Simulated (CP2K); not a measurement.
# C3H3S− (SMILES [S-]C1C=C1): AM1

What is the energy difference between two shapes of C3H3S− at AM1? 

The calculation is run with CP2K 2026.2.

4 further runs of the same task are left out: 2 that didn't finish, 2 set aside as unsound or not needed.

## 1. The molecule

C3H3S− has 7 atoms, charge -1, and is taken as a singlet. As SMILES, `[S-]C1C=C1`. The shape is that of a GFN2-xTB optimisation.

Bond lengths: S1–C2 1.765 Å, C2–C3 1.505 Å, C2–C4 1.504 Å, C3–C4 1.307 Å, C2–H5 1.098 Å, C3–H6 1.069 Å, C4–H7 1.069 Å. Some angles: S1–C2–C3 122.0°, S1–C2–C4 122.0°, C3–C2–C4 51.5°, C2–C3–C4 64.2°, C2–C4–C3 64.3°, S1–C2–H5 113.2°, C3–C2–H5 117.5°, C4–C2–H5 117.5°, C2–C3–H6 147.6°, C4–C3–H6 146.8°.

## 2. Energy and forces at AM1

molecule.xyz

```xyz
7

S     -2.052020    -0.450390    -0.615660
C     -0.382310     0.120920    -0.594280
C      0.293520     0.559060     0.676980
C      0.691400    -0.585830     0.187420
H     -0.084680     0.622310    -1.524850
H      0.295950     1.223310     1.515060
H      1.238140    -1.489380     0.355330
```

calc.py

```python
import numpy as np
from ase.io import read
from ase.calculators.cp2k import CP2K

atoms = read("molecule.xyz")
atoms.set_cell([11.3, 10.7, 11.0])
atoms.center()
template = """
&FORCE_EVAL
  METHOD QUICKSTEP
  &DFT
    CHARGE -1
    &QS
      METHOD AM1
      EPS_DEFAULT 1.0E-10
      &SE
        &COULOMB
          CUTOFF [angstrom] 50
          RC_RANGE [angstrom] 0
        &END COULOMB
        &EXCHANGE
          CUTOFF [angstrom] 50
          RC_RANGE [angstrom] 0
        &END EXCHANGE
      &END SE
    &END QS
    &POISSON
      PERIODIC NONE
      POISSON_SOLVER ANALYTIC
    &END POISSON
    ! self-consistent field
    &SCF
      SCF_GUESS ATOMIC
      EPS_SCF 1.0E-06
      MAX_SCF 100
      ADDED_MOS 2
      &DIAGONALIZATION
        ALGORITHM STANDARD
      &END DIAGONALIZATION
      &MIXING
        METHOD DIRECT_P_MIXING
        ALPHA 0.4
      &END MIXING
    &END SCF
    &PRINT
      &MOMENTS
        PERIODIC F
        REFERENCE COM
        MAX_MOMENT 1
      &END MOMENTS
      &MO ON
        ENERGIES T
        OCCUPATION_NUMBERS T
        NDIGITS 6
        &EACH
          QS_SCF 0
        &END EACH
        ADD_LAST NUMERIC
      &END MO
      &HIRSHFELD OFF
      &END HIRSHFELD
    &END PRINT
  &END DFT
  ! structure
  &SUBSYS
  &END SUBSYS
&END FORCE_EVAL
"""
cp2k = CP2K(command="cp2k.psmp -s", label="job", inp=template, basis_set=None, basis_set_file=None, potential_file=None, pseudo_potential=None, xc=None, cutoff=None, max_scf=None, charge=None, uks=False,
            force_eval_method=None, print_level="LOW", poisson_solver=None, stress_tensor=False)
atoms.calc = cp2k
print("E / eV:", round(atoms.get_potential_energy(), 6))
forces = atoms.get_forces()
print(np.array2string(forces, precision=5, suppress_small=True))
print("largest force / (eV/A): %.4f" % np.linalg.norm(forces, axis=1).max())
```

On the command line:

```bash
OMP_NUM_THREADS=1 python calc.py
```

What it wrote:

```text
E / eV: -617.37347
[[ 1.46038  0.53211 -0.05757]
 [-1.06745 -0.62504  0.61142]
 [-0.4227   0.67754  0.35431]
 [ 0.10197 -0.82584 -0.28069]
 [-0.03516  0.07413 -0.20186]
 [-0.05035  0.17167 -0.17601]
 [ 0.01331 -0.00456 -0.2496 ]]
largest force / (eV/A): 1.5554
```

job.out, shortened:

```text
CP2K| version string:                                       CP2K version 2026.2
[...]
 GLOBAL| Method name                                                        CP2K
[...]
 GLOBAL| Run type                                                   ENERGY_FORCE
[...]
 *** WARNING in qs_kind_types.F:2264 :: Information provided in the input ***
 *** file regarding BASIS for KIND <S> will be ignored!                   ***
 *** WARNING in qs_kind_types.F:2264 :: Information provided in the input ***
 *** file regarding BASIS for KIND <C> will be ignored!                   ***
 *** WARNING in qs_kind_types.F:2264 :: Information provided in the input ***
 *** file regarding BASIS for KIND <H> will be ignored!                   ***
[...]
  *** SCF run converged in    18 steps ***
[...]
 SE_DIPOLE| Moment [Debye]         -5.51753934      -1.20370631      -1.67106779
 SE_DIPOLE| Derivative [a.u.]       0.00000000       0.00000000       0.00000000
 ENERGY| Total FORCE_EVAL ( QS ) energy [hartree]            -22.688058543124217
[...]
```

Wall time 1.6 s (1 thread of Intel Xeon 6975P-C (Granite Rapids), shared host); peak memory 0.18 GiB.

## 3. The distorted shape at the same level

molecule.xyz

```xyz
7

S     -1.987632    -0.442049    -0.654279
C     -0.334827     0.239206    -0.620616
C      0.261979     0.648951     0.613141
C      0.683132    -0.492336     0.217985
H     -0.033175     0.589233    -1.464259
H      0.237398     1.232416     1.454629
H      1.227182    -1.507806     0.414752
```

cp2k_ase.py

```python
import numpy as np
from ase.io import read
from ase.calculators.cp2k import CP2K

atoms = read("molecule.xyz")
atoms.set_cell([11.2, 10.7, 10.9])
atoms.center()
template = """
&FORCE_EVAL
   METHOD QS
   &DFT
      CHARGE -1
      &QS
         METHOD AM1
         EPS_DEFAULT 1.0E-10
         &SE
            &COULOMB
               CUTOFF [angstrom] 50
               RC_RANGE [angstrom] 0
            &END COULOMB
            &EXCHANGE
               CUTOFF [angstrom] 50
               RC_RANGE [angstrom] 0
            &END EXCHANGE
         &END SE
      &END QS
      &POISSON
         PERIODIC NONE
         POISSON_SOLVER ANALYTIC
      &END POISSON
      &SCF
         SCF_GUESS ATOMIC
         EPS_SCF 1.0E-06
         MAX_SCF 100
         ADDED_MOS 2
         &DIAGONALIZATION
            ALGORITHM STANDARD
         &END DIAGONALIZATION
         &MIXING
            METHOD DIRECT_P_MIXING
            ALPHA 0.4
         &END MIXING
      &END SCF
      &PRINT
         &MOMENTS
            PERIODIC F
            REFERENCE COM
            MAX_MOMENT 1
         &END MOMENTS
         &MO ON
            ENERGIES T
            OCCUPATION_NUMBERS T
            NDIGITS 6
            &EACH
               QS_SCF 0
            &END EACH
            ADD_LAST NUMERIC
         &END MO
         &HIRSHFELD OFF
         &END HIRSHFELD
      &END PRINT
   &END DFT
   &SUBSYS
   &END SUBSYS
&END FORCE_EVAL
"""
cp2k = CP2K(command="cp2k.psmp -s", label="run", inp=template, basis_set=None, basis_set_file=None, potential_file=None, pseudo_potential=None, xc=None, cutoff=None, max_scf=None, charge=None, uks=False,
            force_eval_method=None, print_level="LOW", poisson_solver=None, stress_tensor=False)
atoms.calc = cp2k
e = atoms.get_potential_energy()
f = atoms.get_forces()
print(f"energy = {e:.6f} eV")
print("forces (eV/angstrom):")
for s, v in zip(atoms.get_chemical_symbols(), f):
    print(f"{s:2s} {v[0]:10.5f} {v[1]:10.5f} {v[2]:10.5f}")
```

On the command line:

```bash
OMP_NUM_THREADS=1 python cp2k_ase.py
```

What it wrote:

```text
energy = -616.473556 eV
forces (eV/angstrom):
S     1.28748    0.77252   -0.08285
C    -4.15993   -4.17223    3.10782
C     0.21298    2.23059    2.61433
C     2.63875   -5.97139   -0.55891
H     1.63287    2.59975   -5.89295
H    -0.19948    1.74941    1.45659
H    -1.41266    2.79134   -0.64403
```

run.out, shortened:

```text
CP2K| version string:                                       CP2K version 2026.2
[...]
 GLOBAL| Method name                                                        CP2K
[...]
 GLOBAL| Run type                                                   ENERGY_FORCE
[...]
 *** WARNING in qs_kind_types.F:2264 :: Information provided in the input ***
 *** file regarding BASIS for KIND <S> will be ignored!                   ***
 *** WARNING in qs_kind_types.F:2264 :: Information provided in the input ***
 *** file regarding BASIS for KIND <C> will be ignored!                   ***
 *** WARNING in qs_kind_types.F:2264 :: Information provided in the input ***
 *** file regarding BASIS for KIND <H> will be ignored!                   ***
[...]
  *** SCF run converged in    19 steps ***
[...]
 SE_DIPOLE| Moment [Debye]         -5.58461893      -1.31955233      -1.75670229
 SE_DIPOLE| Derivative [a.u.]       0.00000000       0.00000000       0.00000000
 ENERGY| Total FORCE_EVAL ( QS ) energy [hartree]            -22.654987325923319
[...]
```

It took 1.8 s on 1 thread of Intel Xeon 6975P-C (Granite Rapids), shared host; peak memory 0.18 GiB.

## 4. What came out

Level: AM1.

| quantity | value |
| --- | --- |
| first shape: total energy | -22.68806 Eh |
| first shape: HOMO energy | -2.45 eV |
| first shape: LUMO energy | 5.50 eV |
| first shape: HOMO–LUMO gap | 7.95 eV |
| first shape: heat of formation | 66.5 kcal/mol |
| distorted shape: total energy | -22.65499 Eh |
| distorted shape: HOMO energy | -2.41 eV |
| distorted shape: LUMO energy | 5.54 eV |
| distorted shape: HOMO–LUMO gap | 7.96 eV |
| distorted shape: heat of formation | 87.3 kcal/mol |
| energy change with the atoms displaced | 0.900 eV |

With the atoms displaced the energy rises by 0.90 eV (20.8 kcal/mol). The first shape isn't relaxed at this level, so the change isn't measured from a minimum.
